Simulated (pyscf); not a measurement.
Optimised with ωB97X-D3(BJ)/def2-SVP in PySCF. MP2 and CC: frozen core, UHF for open shells. ΔMP2 is the change of the MP2 total energy from the triple- to the quadruple-zeta basis.

How much does it cost (ΔH, 298 K, CCSD(T)/def2-TZVPP + ΔMP2(QZVPP)) to split H₂N–Si:–F [singlet] at its H–N bond into [HN=Si–F]• + H•?

H–N to [HN=Si–F]• + H•: 444.1 kJ/mol. The dot outside the brackets does not place the spin on an atom; where it sits in [HN=Si–F]• was not checked. Other isomers of H₂N–Si:–F [singlet], [HN=Si–F]• were not searched in full and may lie lower. The CCSD(T) − MP2 part came from the unnamed code, without density fitting, on the same reference. An open-shell T1 diagnostic exceeds 0.045.
